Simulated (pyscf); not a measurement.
Single points on ωB97X-D3(BJ)/def2-SVP structures (PySCF, gas phase).

Q: For HO–PH–O–GaH₂ (SMILES OP[O][GaH2]) + H₂ (SMILES [H][H]) → HO–PH–OH (SMILES OPO) + GaH₃ (SMILES [GaH3]), a four-centre exchange (singlet surface; Ga–O, H–H broken, H–O, Ga–H formed), PBE/def2-TZVP gives ΔE‡ = 0.97 eV and ΔE = +0.76 eV (zero: the separated reactants). In which direction and how far do r²SCAN/def2-TZVP, B3LYP-D3(BJ)/def2-TZVP, ωB97M-D3(BJ)/def2-TZVP move these?

A: r²SCAN: ΔE‡ = 1.07 eV, ΔE = +0.93 eV; B3LYP-D3(BJ): ΔE‡ = 1.13 eV, ΔE = +0.84 eV; ωB97M-D3(BJ): ΔE‡ = 1.18 eV, ΔE = +0.81 eV. PBE's barrier lies under all of them, by 0.10 to 0.21 eV. Its reaction energy lies under all of them, by 0.05 to 0.16 eV. On the reactant side the descent ends in a loose complex with H₂ (the Ga–O and Ga–P contacts there lie within HO–PH–O–GaH₂), 0.07 eV under the separated species and 1.33 eV under the saddle at ωB97X-D3(BJ)/def2-TZVP. On the product side the descent ends in an adduct with a Ga–O contact (not fully relaxed), 0.65 eV under the separated species and 0.91 eV under the saddle at ωB97X-D3(BJ)/def2-TZVP. What is counted as broken (Ga–O) persists as a longer contact in the product adduct; parting that adduct is a step of its own. At the saddle there is also a short Ga–H contact that neither side keeps. HO–PH–O–GaH₂ is closed into a four-membered ring by a dative Ga–O contact from its OH group; Ga and P are near each other only because they face across that ring. This is the saddle that the search found; another between the same sides may lie lower. Elements up to Kr have no core potential and no relativistic terms here.
